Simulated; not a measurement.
Species: trifluoromethane, CHF3 (charge 0, singlet). 
Coordinates optimised at B3LYP-D3(BJ)/def2-TZVP:
```xyz
5

C      0.0005     0.0013     0.3394
H      0.0023     0.0053     1.4297
F      0.0060     1.2554    -0.1331
F      1.0843    -0.6338    -0.1277
F     -1.0909    -0.6231    -0.1243
```

Dipole moments at this geometry, in debye (magnitudes).

```csv
level,program,dipole (D)
B97M-V/def2-TZVPD,unnamed code,[?]
BHLYP/def2-TZVPD,unnamed code,1.74
r2SCAN0/def2-TZVPD,unnamed code,1.64
HSE06/def2-TZVPD,unnamed code,1.61
CAM-B3LYP/def2-TZVPD,unnamed code,1.67
CCSD(T)/aug-cc-pVDZ,unnamed code,[?]
```

Q: What belongs in the gaps?

A: 
- B97M-V/def2-TZVPD, dipole (D): 1.53
- CCSD(T)/aug-cc-pVDZ, dipole (D): 1.64

Measured: 1.65 D (NIST CCCBDB, as tabulated in the package chemicals), a vibrational average. This is an older compilation, not checked against later work.
